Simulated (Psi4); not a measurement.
# C3H2N (SMILES [H]/[C]=C\C#N): UB97-D3(BJ)/6-311G(2df,2pd) (density fitting)

Aim: the electrostatic solvation energy at fixed shape (C-PCM, chlorobenzene) of C3H2N at UB97-D3(BJ)/6-311G(2df,2pd) (density fitting), from 2 runs. 

The calculation is run with Psi4 1.11.

1 further run of the same task is left out (set aside as unsound or not needed).

**1. Starting point**

C3H2N has 6 atoms, charge 0, and is taken as a doublet. As SMILES, `[H]/[C]=C\C#N`. Geometry: relaxed at GFN2-xTB.

Bond lengths: C1–C2 1.300 Å, C2–C3 1.423 Å, C3–N4 1.145 Å, C1–H5 1.065 Å, C2–H6 1.085 Å. Angles: C1–C2–C3 122.0°, C2–C3–N4 178.5°, C1–C2–H6 123.5°, C3–C2–H6 114.5°, C2–C1–H5 138.2°.

**2. Energy and one-electron properties at UB97-D3(BJ)/6-311G(2df,2pd) (density fitting)**

The input, calc.in:

```
memory 1600 mb

molecule {
  0 2
  C     -1.034030     0.551970    -0.555900
  C     -0.123620     0.394060     0.358480
  C      0.870140    -0.619660     0.265730
  N      1.657460    -1.444820     0.166360
  H     -1.315710     0.105470    -1.481140
  H     -0.054240     1.012990     1.246470
  symmetry c1
  no_reorient
  no_com
}

set {
  basis     6-311G(2df,2pd)
  reference uks
  scf_type  mem_df
}

result, w = energy("b97-d3bj", return_wfn=True)
oeprop(w, "MULLIKEN_CHARGES", "DIPOLE", title="B97-D3BJ")
print_variables()
```

Started as:

```bash
$ psi4 -i calc.in -o calc.out -n 1
```

calc.out:

```text
[...]
  Running in c1 symmetry.
[...]
  Nuclear repulsion =   84.373554820411798
[...]
  Multiplicity = 2
[...]
  Nalpha       = 14
  Nbeta        = 13
[...]
    Number of basis functions: 148
[...]
   @DF-UKS iter   1:  -169.76982913318284   -3.04391e-01   5.45039e-03 DIIS/ADIIS
[...]
   @DF-UKS iter  12:  -170.08140278293325   -3.32968e-08   2.59265e-07 DIIS
[...]
   @S^2 Observed:                7.674707135E-01
[...]
    Orbital Energies [Eh]
    ---------------------
    Alpha Occupied:
       1A    -13.991670     2A     -9.962537     3A     -9.961573
       4A     -9.941441     5A     -0.844886     6A     -0.764464
       7A     -0.599907     8A     -0.503671     9A     -0.447324
      10A     -0.354219    11A     -0.322971    12A     -0.310472
      13A     -0.276386    14A     -0.242485
    Alpha Virtual:
      15A     -0.094540    16A     -0.004453    17A      0.037547
      18A      0.050620    19A      0.066776    20A      0.139286
      21A      0.209846    22A      0.247623    23A      0.288849
      24A      0.311142    25A      0.321408    26A      0.379112
[...]
  @DF-UKS Final Energy:  -170.08140278293325
   => Energetics <=
    Nuclear Repulsion Energy =             84.3735548204117976
    One-Electron Energy =                -395.2696483481885821
    Two-Electron Energy =                 164.5640976091409300
    DFT Exchange-Correlation Energy =     -23.7386148485051329
    Empirical Dispersion Energy =          -0.0107920157922790
    VV10 Nonlocal Energy =                  0.0000000000000000
    Total Energy =                       -170.0814027829332531
[...]
 Multipole Moments:
 ------------------------------------------------------------------------------------
     Multipole            Electronic (a.u.)      Nuclear  (a.u.)        Total (a.u.)
 ------------------------------------------------------------------------------------
 L = 1.  Multiply by 2.5417464519 to convert [e a0] to [Debye]
 Dipole X            :        -16.9782876           16.0762970           -0.9019906
 Dipole Y            :         14.1095708          -13.2981161            0.8114546
 Dipole Z            :         -2.5899286            2.5316850           -0.0582436
 Magnitude           :                                                    1.2146761
[...]
  Mulliken Charges: (a.u.)
   Center  Symbol    Alpha    Beta     Spin     Total
       1     C     3.44882  2.50863  0.94019  0.04255
       2     C     2.97998  3.02650 -0.04652 -0.00647
       3     C     2.97394  2.91335  0.06059  0.11271
       4     N     3.58716  3.61388 -0.02672 -0.20104
       5     H     0.50131  0.46403  0.03728  0.03466
       6     H     0.50879  0.47361  0.03518  0.01760
   Total alpha = 14.00000, Total beta = 13.00000, Total charge =  0.00000
  Variable Map:
  ----------------------------------------------------------------------------
[...]
```

Run time: 36 s. Hardware: 1 thread of AMD EPYC, shared host; peak memory 0.74 GiB.

Atomic charges (e):

| atom | Mulliken |
| --- | --- |
| C1 | +0.043 |
| C2 | -0.006 |
| C3 | +0.113 |
| N4 | -0.201 |
| H5 | +0.035 |
| H6 | +0.018 |

**3. Energy and one-electron properties at UB97-D3(BJ)/6-311G(2df,2pd) (density fitting, C-PCM chlorobenzene)**

The input, c3h2n.py:

```python
import psi4

psi4.set_memory(1600000000)
psi4.set_num_threads(1)
psi4.core.set_output_file('psi4.out', False)

molecule = psi4.geometry("""
0 2
C     -1.034030     0.551970    -0.555900
C     -0.123620     0.394060     0.358480
C      0.870140    -0.619660     0.265730
N      1.657460    -1.444820     0.166360
H     -1.315710     0.105470    -1.481140
H     -0.054240     1.012990     1.246470
symmetry c1
no_reorient
no_com
""")

psi4.set_options({
    'basis': '6-311G(2df,2pd)',
    'reference': 'uks',
    'scf_type': 'mem_df',
    'pcm': True,
})
psi4.pcm_helper("""
  Units = Angstrom
  Medium {
    SolverType = CPCM
    Solvent = Chlorobenzene
  }
  Cavity {
    Type = GePol
    RadiiSet = UFF
    Scaling = False
    Area = 0.5
    Mode = Implicit
  }
""")

e_tot, wfn = psi4.energy("b97-d3bj", molecule=molecule, return_wfn=True)
psi4.oeprop(wfn, "MULLIKEN_CHARGES", "DIPOLE")
print('E =', round(e_tot, 9))
```

Started as:

```bash
$ python c3h2n.py
```

psi4.out:

```text
[...]
  Running in c1 symmetry.
[...]
  Nuclear repulsion =   84.373554820411798
[...]
  Multiplicity = 2
[...]
  Nalpha       = 14
  Nbeta        = 13
[...]
    Number of basis functions: 148
[...]
   @DF-UKS iter   1:  -169.78263976824647   -3.16821e-01   5.42689e-03 DIIS/ADIIS
[...]
   @DF-UKS iter  11:  -170.08817265721359   -5.60202e-08   4.02096e-07 DIIS
[...]
   @S^2 Observed:                7.672038444E-01
[...]
    Orbital Energies [Eh]
    ---------------------
    Alpha Occupied:
       1A    -13.993381     2A     -9.953355     3A     -9.951570
       4A     -9.947016     5A     -0.848266     6A     -0.756761
       7A     -0.591571     8A     -0.493779     9A     -0.435825
      10A     -0.353133    11A     -0.333426    12A     -0.313986
      13A     -0.272986    14A     -0.233243
    Alpha Virtual:
      15A     -0.088683    16A     -0.004962    17A      0.056101
      18A      0.064716    19A      0.067617    20A      0.143927
      21A      0.219892    22A      0.253421    23A      0.301156
      24A      0.323729    25A      0.330362    26A      0.378693
[...]
  @DF-UKS Final Energy:  -170.08817265721359
   => Energetics <=
    Nuclear Repulsion Energy =             84.3735548204117976
    One-Electron Energy =                -395.2804537069490038
    Two-Electron Energy =                 164.5783508088641440
    DFT Exchange-Correlation Energy =     -23.7407123400691482
    Empirical Dispersion Energy =          -0.0107920157922790
    VV10 Nonlocal Energy =                  0.0000000000000000
    PCM Polarization Energy =              -0.0081202236791158
    Total Energy =                       -170.0881726572135904
[...]
 Multipole Moments:
 ------------------------------------------------------------------------------------
     Multipole            Electronic (a.u.)      Nuclear  (a.u.)        Total (a.u.)
 ------------------------------------------------------------------------------------
 L = 1.  Multiply by 2.5417464519 to convert [e a0] to [Debye]
 Dipole X            :        -17.2134338           16.0762970           -1.1371368
 Dipole Y            :         14.3208599          -13.2981161            1.0227438
 Dipole Z            :         -2.6054889            2.5316850           -0.0738039
 Magnitude           :                                                    1.5311865
[...]
  Mulliken Charges: (a.u.)
   Center  Symbol    Alpha    Beta     Spin     Total
       1     C     3.44546  2.50681  0.93865  0.04773
       2     C     2.97791  3.02163 -0.04372  0.00046
       3     C     2.95772  2.89761  0.06011  0.14467
       4     N     3.62311  3.65161 -0.02850 -0.27472
       5     H     0.49375  0.45620  0.03755  0.05004
       6     H     0.50205  0.46614  0.03591  0.03181
   Total alpha = 14.00000, Total beta = 13.00000, Total charge =  0.00000
```

Standard output:

```text
E = -170.088172657
```

Wall time 39 s (1 thread of AMD EPYC, shared host); peak memory 0.75 GiB.

Atomic charges (e):

| atom | Mulliken |
| --- | --- |
| C1 | +0.048 |
| C2 | +0.000 |
| C3 | +0.145 |
| N4 | -0.275 |
| H5 | +0.050 |
| H6 | +0.032 |

**4. Results**

Level: UB97-D3(BJ)/6-311G(2df,2pd) (density fitting).

```
                                                quantity          value
                                 gas phase: total energy  -170.08140 Eh
                                gas phase: dipole moment         3.09 D
           gas phase: HOMO energy (highest over α and β)       -6.60 eV
            gas phase: LUMO energy (lowest over α and β)       -4.32 eV
                            gas phase: dispersion energy  -28.33 kJ/mol
                                         gas phase: ⟨S²⟩          0.767
                      C-PCM, chlorobenzene: total energy  -170.08817 Eh
                     C-PCM, chlorobenzene: dipole moment         3.89 D
C-PCM, chlorobenzene: HOMO energy (highest over α and β)       -6.35 eV
 C-PCM, chlorobenzene: LUMO energy (lowest over α and β)       -4.05 eV
                 C-PCM, chlorobenzene: dispersion energy  -28.33 kJ/mol
        C-PCM, chlorobenzene: solvent term in the energy   -21.3 kJ/mol
                              C-PCM, chlorobenzene: ⟨S²⟩          0.767
        energy change from gas to solvent at fixed shape      -0.184 eV
```

The solvent model (C-PCM, chlorobenzene) lowers the energy by 0.18 eV (−17.8 kJ/mol) at the same shape. It holds the electrostatic part alone, without cavity or dispersion terms. Mulliken charges (gas phase) run from -0.20 on N4 to +0.11 on C3; they depend strongly on the basis. Mulliken charges (C-PCM, chlorobenzene) run from -0.27 on N4 to +0.14 on C3; they depend strongly on the basis.
